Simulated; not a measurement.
Saddle point of C₃H₇Cl, singlet (C₃H₇Cl (CC(C)Cl) → C₃H₆ (C=CC) + HCl; bonds formed: Cl1–H8; bonds broken: Cl1–C2, C5–H8), PBE0-D4/def2-TZVP structure:

```xyz
11
angstrom
Cl 0.0301 -2.4525 -0.0568
C 0.0346 0.1310 -0.5018
H 0.0082 -0.1513 -1.5489
C -1.2369 0.4807 0.1422
C 1.2747 0.2173 0.1361
H 2.1689 0.2679 -0.4757
H 1.3154 0.6833 1.1155
H 1.0717 -1.0010 0.3024
H -2.0664 -0.1101 -0.2384
H -1.4240 1.5382 -0.1016
H -1.1762 0.3964 1.2270
```

Energies are electronic, without zero-point energy. Barriers and step energies count from the start structure reached by relaxing down the imaginary mode; all methods use the PBE0-D4 structures, on which another method's saddle can fall below an end. Program: an electronic-structure code. Basis: def2-TZVPP, with def2-QZVPP for the basis limit. Cores are frozen in the correlated methods. B3LYP uses VWN-RPA correlation. Extrapolation: Hartree–Fock as exp(−7.88 √X), correlation as X^−2.97.

```tsv
method	barrier (eV)	step energy (eV)
SPW92	2.086	0.992
PBE-D4	2.080	0.772
BLYP-D4	1.986	0.584
r2SCAN-D4	2.171	0.819
B97M-V	2.235	0.772
PBE0-D4	2.333	0.877
B3LYP-D4	?	0.684
r2SCAN0-D4	2.362	0.894
BHLYP-D4	2.432	0.793
CAM-B3LYP-D4	2.368	0.769
wB97X-V	2.510	0.901
wB97M-V	2.414	0.812
B2PLYP	2.356	0.719
PBE-QIDH	2.554	0.938
RPA on PBE	?	0.767
HF	2.549	0.702
MP2	?	0.831
CCSD	2.632	0.763
CCSD(T)	2.564	0.755
```

Task: Fill in the withheld barriers. (Judge from chemistry; the value comes from the calculation.)

Result: By the calculation: MP2 2.653; B3LYP-D4 2.199; RPA on PBE 2.534 eV. Each is the energy of the saddle less that of the start structure, by the same method.

For comparison, the barrier by CCSD(T) at an estimated basis limit (MP2 extrapolated from triple and quadruple zeta, plus CCSD(T) − MP2 in triple zeta) is 2.480 eV.

No T1 diagnostic of these runs exceeds 0.023.

For scale, one of the runs: CCSD(T)/def2-TZVPP, 233 basis functions, launched by `dft run in.yaml --threads 4 --pin off --events-out ev --progress --plain --max-ram 9574MiB`. The run took 49 s on 4 CPU threads of a Oxide Virtual Turin-like (shared host), with 4.2 GiB of host memory at its peak.
